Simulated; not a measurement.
# Nudged elastic band run: BH$_{3}$O$_{2}$

input.yaml

```yaml
crystal:
  periodic: [false, false, false]
  atoms:
    - { symbol: B, position_ang: [0.202189, -0.300701, 0.10297] }
    - { symbol: H, position_ang: [0.074643, -0.314907, 1.31199] }
    - { symbol: O, position_ang: [1.427441, -0.325274, -0.481167] }
    - { symbol: H, position_ang: [2.147225, -0.353972, 0.157863] }
    - { symbol: O, position_ang: [-0.874263, -0.259685, -0.723191] }
    - { symbol: H, position_ang: [-1.711736, -0.244061, -0.248165] }
basis:
  gaussian: { orbitals: def2-SVP }
hamiltonian:
  xc: b3lyp
neb:
  order_check: false
  images: 9
  f_tol: 0.03
  max_iterations: 60
  final_atoms:
    - { symbol: B, position_ang: [-0.76943135, -0.61639891, 0.38162907] }
    - { symbol: H, position_ang: [1.36274144, -0.09869234, 0.9932922] }
    - { symbol: O, position_ang: [2.01953804, 0.15008179, 0.32016809] }
    - { symbol: H, position_ang: [2.30188185, -0.71279745, -0.01591291] }
    - { symbol: O, position_ang: [-1.34503721, -0.23998872, -0.71367097] }
    - { symbol: H, position_ang: [-2.30419377, -0.28080438, -0.84520549] }
  initial_path:
    images:
      - { positions_ang: [[0.202189, -0.300701, 0.10297], [0.074643, -0.314907, 1.31199], [1.427441, -0.325274, -0.481167], [2.147225, -0.353972, 0.157863], [-0.874263, -0.259685, -0.723191], [-1.711736, -0.244061, -0.248165]] }
      - { positions_ang: [[0.16138212, -0.24069501, 0.08732579], [0.20005109, -0.2718672, 1.29349458], [1.46218282, -0.26084696, -0.35005158], [2.09939665, -0.47042721, 0.11420571], [-0.94324211, -0.1971688, -0.71550289], [-1.71427158, -0.35759481, -0.30917161]] }
      - { positions_ang: [[0.12057525, -0.18068901, 0.07168159], [0.32545919, -0.2288274, 1.27499916], [1.49692464, -0.19641992, -0.21893616], [2.0515683, -0.58688243, 0.07054843], [-1.01222122, -0.13465261, -0.70781479], [-1.71680716, -0.47112863, -0.37017822]] }
      - { positions_ang: [[0.07976837, -0.12068302, 0.05603738], [0.45086728, -0.18578761, 1.25650374], [1.53166646, -0.13199288, -0.08782074], [2.00373995, -0.70333764, 0.02689114], [-1.08120033, -0.07213641, -0.70012668], [-1.71934274, -0.58466244, -0.43118483]] }
      - { positions_ang: [[0.03896149, -0.06067703, 0.04039317], [0.57627538, -0.14274781, 1.23800832], [1.56640828, -0.06756584, 0.04329467], [1.9559116, -0.81979285, -0.01676615], [-1.15017944, -0.00962021, -0.69243858], [-1.72187831, -0.69819626, -0.49219144]] }
      - { positions_ang: [[-0.00184539, -0.00067104, 0.02474897], [0.70168347, -0.09970801, 1.2195129], [1.6011501, -0.00313881, 0.17441009], [1.90808325, -0.93624806, -0.06042343], [-1.21915855, 0.05289599, -0.68475047], [-1.72441389, -0.81173007, -0.55319805]] }
      - { positions_ang: [[-0.15536258, -0.12381661, 0.09612499], [0.83389507, -0.09950488, 1.17426876], [1.68482769, 0.02750531, 0.20356169], [1.98684297, -0.89155794, -0.05152133], [-1.24433428, -0.00568095, -0.69053457], [-1.84036987, -0.70554493, -0.61159954]] }
      - { positions_ang: [[-0.30887977, -0.24696218, 0.16750101], [0.96610666, -0.09930174, 1.12902462], [1.76850528, 0.05814943, 0.23271329], [2.06560269, -0.84686782, -0.04261922], [-1.26951001, -0.06425789, -0.69631867], [-1.95632584, -0.59935979, -0.67000103]] }
      - { positions_ang: [[-0.46239697, -0.37010776, 0.23887703], [1.09831825, -0.09909861, 1.08378048], [1.85218287, 0.08879355, 0.26186489], [2.14436241, -0.80217769, -0.03371712], [-1.29468574, -0.12283484, -0.70210277], [-2.07228182, -0.49317466, -0.72840252]] }
      - { positions_ang: [[-0.61591416, -0.49325333, 0.31025305], [1.23052985, -0.09889547, 1.03853634], [1.93586045, 0.11943767, 0.29101649], [2.22312213, -0.75748757, -0.02481501], [-1.31986148, -0.18141178, -0.70788687], [-2.18823779, -0.38698952, -0.786804]] }
      - { positions_ang: [[-0.76943135, -0.61639891, 0.38162907], [1.36274144, -0.09869234, 0.9932922], [2.01953804, 0.15008179, 0.32016809], [2.30188185, -0.71279745, -0.01591291], [-1.34503721, -0.23998872, -0.71367097], [-2.30419377, -0.28080438, -0.84520549]] }
```

Run as:

```bash
$ dft run input.yaml --threads 1 --pin off --max-ram 2048MiB --backend cpu --events-out ev --progress --plain --runs-dir out
```

Output, in part (warnings, iteration lines, the closing report on the highest movable image, with atoms numbered from 0):

```
NEB end point (image 0): max|allowed force component| = 4.064e-3 eV/Å (the criterion of neb.relax_end_points is 1.000e-2)
NEB end point (image 10): max|allowed force component| = 1.948e-2 eV/Å (the criterion of neb.relax_end_points is 1.000e-2)
NEB iter   1: max|band force component| = 2.181e1 eV/Å  barrier→ = 5.8708 eV  barrier← = 1.8774 eV  Δτ_max = 0.2000 Å  (261 SCF iters)
NEB iter   2: max|band force component| = 2.717e0 eV/Å  barrier→ = 4.8253 eV  barrier← = 0.8319 eV  Δτ_max = 0.1920 Å  (260 SCF iters)
NEB iter   3: max|band force component| = 1.318e0 eV/Å  barrier→ = 4.5825 eV  barrier← = 0.5891 eV  Δτ_max = 0.1872 Å  (254 SCF iters)
NEB iter   4: max|band force component| = 2.159e0 eV/Å  barrier→ = 4.9156 eV  barrier← = 0.9222 eV  Δτ_max = 0.1026 Å  (249 SCF iters)
NEB iter   5: max|band force component| = 1.121e0 eV/Å  barrier→ = 4.7802 eV  barrier← = 0.7869 eV  Δτ_max = 0.0993 Å  (239 SCF iters)
NEB iter   6: max|band force component| = 8.106e-1 eV/Å  barrier→ = 4.5847 eV  barrier← = 0.5913 eV  Δτ_max = 0.0998 Å  (237 SCF iters)
NEB iter   7: max|band force component| = 7.036e-1 eV/Å  barrier→ = 4.5378 eV  barrier← = 0.5445 eV  Δτ_max = 0.1006 Å  (236 SCF iters)
NEB iter   8: max|band force component| = 5.580e-1 eV/Å  barrier→ = 4.4557 eV  barrier← = 0.4623 eV  Δτ_max = 0.0706 Å  (239 SCF iters)
NEB iter   9: max|band force component| = 1.438e0 eV/Å  barrier→ = 4.4636 eV  barrier← = 0.4702 eV  CI = image 5  Δτ_max = 0.1000 Å  (224 SCF iters)
NEB iter  10: max|band force component| = 9.736e-1 eV/Å  barrier→ = 4.5938 eV  barrier← = 0.6004 eV  CI = image 5  Δτ_max = 0.0928 Å  (239 SCF iters)
NEB iter  11: max|band force component| = 2.500e-1 eV/Å  barrier→ = 4.5789 eV  barrier← = 0.5855 eV  CI = image 5  Δτ_max = 0.0548 Å  (228 SCF iters)
NEB iter  12: max|band force component| = 1.307e-1 eV/Å  barrier→ = 4.5670 eV  barrier← = 0.5736 eV  CI = image 5  Δτ_max = 0.1002 Å  (228 SCF iters)
NEB iter  13: max|band force component| = 5.479e-1 eV/Å  barrier→ = 4.5611 eV  barrier← = 0.5677 eV  CI = image 5  Δτ_max = 0.0500 Å  (229 SCF iters)
NEB iter  14: max|band force component| = 1.428e-1 eV/Å  barrier→ = 4.5575 eV  barrier← = 0.5641 eV  CI = image 5  Δτ_max = 0.0995 Å  (230 SCF iters)
NEB iter  15: max|band force component| = 1.672e-1 eV/Å  barrier→ = 4.5546 eV  barrier← = 0.5612 eV  CI = image 5  Δτ_max = 0.0500 Å  (232 SCF iters)
NEB iter  16: max|band force component| = 2.264e-1 eV/Å  barrier→ = 4.5528 eV  barrier← = 0.5594 eV  CI = image 5  Δτ_max = 0.0251 Å  (229 SCF iters)
NEB iter  17: max|band force component| = 2.565e-1 eV/Å  barrier→ = 4.5517 eV  barrier← = 0.5583 eV  CI = image 5  Δτ_max = 0.0251 Å  (228 SCF iters)
NEB iter  18: max|band force component| = 2.911e-1 eV/Å  barrier→ = 4.5511 eV  barrier← = 0.5577 eV  CI = image 5  Δτ_max = 0.0495 Å  (229 SCF iters)
NEB iter  19: max|band force component| = 3.467e-1 eV/Å  barrier→ = 4.5508 eV  barrier← = 0.5574 eV  CI = image 5  Δτ_max = 0.0494 Å  (231 SCF iters)
NEB iter  20: max|band force component| = 3.951e-1 eV/Å  barrier→ = 4.5507 eV  barrier← = 0.5573 eV  CI = image 5  Δτ_max = 0.0501 Å  (219 SCF iters)
NEB iter  21: max|band force component| = 3.336e-1 eV/Å  barrier→ = 4.5506 eV  barrier← = 0.5572 eV  CI = image 5  Δτ_max = 0.0495 Å  (206 SCF iters)
NEB iter  22: max|band force component| = 1.743e-1 eV/Å  barrier→ = 4.5506 eV  barrier← = 0.5572 eV  CI = image 5  Δτ_max = 0.0432 Å  (209 SCF iters)
NEB iter  23: max|band force component| = 1.904e-1 eV/Å  barrier→ = 4.5506 eV  barrier← = 0.5572 eV  CI = image 5  Δτ_max = 0.0217 Å  (193 SCF iters)
NEB iter  24: max|band force component| = 7.819e-2 eV/Å  barrier→ = 4.5506 eV  barrier← = 0.5572 eV  CI = image 5  Δτ_max = 0.0430 Å  (187 SCF iters)
NEB iter  25: max|band force component| = 1.487e-1 eV/Å  barrier→ = 4.5506 eV  barrier← = 0.5572 eV  CI = image 5  Δτ_max = 0.0217 Å  (206 SCF iters)
NEB iter  26: max|band force component| = 7.460e-2 eV/Å  barrier→ = 4.5506 eV  barrier← = 0.5572 eV  CI = image 5  Δτ_max = 0.0219 Å  (200 SCF iters)
NEB iter  27: max|band force component| = 5.154e-2 eV/Å  barrier→ = 4.5506 eV  barrier← = 0.5572 eV  CI = image 5  Δτ_max = 0.0117 Å  (192 SCF iters)
NEB iter  28: max|band force component| = 1.131e-1 eV/Å  barrier→ = 4.5506 eV  barrier← = 0.5572 eV  CI = image 5  Δτ_max = 0.0058 Å  (179 SCF iters)
NEB iter  29: max|band force component| = 2.584e-2 eV/Å  barrier→ = 4.5506 eV  barrier← = 0.5572 eV  CI = image 5  Δτ_max = 0.0000 Å  (381 SCF iters)
Total energy: -4813.83431767 eV, -176.9051482404 hartree
Atom 0 at    -0.226127    -0.001490     0.395467 Å, force    -0.000037    -0.000068     0.000011 eV/Å
Atom 1 at     0.989318    -0.131328     1.248827 Å, force    -0.000010     0.000027    -0.000003 eV/Å
Atom 2 at     1.345707     0.015898     0.195363 Å, force     0.000038    -0.000002    -0.000033 eV/Å
Atom 3 at     1.675789    -0.777881    -0.287562 Å, force     0.000004     0.000007     0.000026 eV/Å
Atom 4 at    -0.780146    -0.407424    -0.756943 Å, force     0.000014     0.000012    -0.000025 eV/Å
Atom 5 at    -1.739043    -0.496375    -0.674851 Å, force    -0.000008     0.000024     0.000023 eV/Å
Dipole moment:     0.111261    -0.383960    -0.274005 e Å
```

The run converged. The profile has 2 maxima (images 1, 5) with wells between them (image 2): this band takes more than one step, which may be the mechanism or a detour left from its start path. Neighbouring images differ by up to 2.3 eV, so the band resolves the path poorly. A vibrational analysis at the climbing image gives one clearly imaginary mode, 1341i cm⁻¹: a first-order saddle point. The orbitals stay closed-shell, which can raise the energy where a bond breaks towards radicals; this wasn't checked here.

Final band (atoms are numbered from 1 in the order of the input):

| image | path coordinate (Å) | energy (eV) | B1–H2 (Å) | B1–O3 (Å) | H2–O3 (Å) |
| --- | --- | --- | --- | --- | --- |
| 0 | 0.00 | 0.00 | 1.22 | 1.36 | 2.25 |
| 1 | 0.61 | 0.32 | 1.22 | 1.36 | 2.28 |
| 2 | 1.22 | 0.25 | 1.21 | 1.35 | 2.17 |
| 3 | 1.82 | 0.31 | 1.20 | 1.36 | 2.05 |
| 4 | 2.43 | 2.22 | 1.23 | 1.40 | 1.68 |
| 5 | 3.04 | 4.55 | 1.49 | 1.58 | 1.12 |
| 6 | 3.46 | 4.22 | 1.95 | 1.78 | 0.98 |
| 7 | 3.89 | 4.10 | 2.30 | 2.21 | 0.97 |
| 8 | 4.31 | 4.04 | 2.36 | 2.59 | 0.97 |
| 9 | 4.74 | 4.00 | 2.31 | 2.78 | 0.97 |
| 10 | 5.16 | 3.99 | 2.28 | 2.89 | 0.97 |

Run time: 7.9 min on 1 thread of Arm Neoverse N1, on a shared host, peak memory 0.11 GiB.
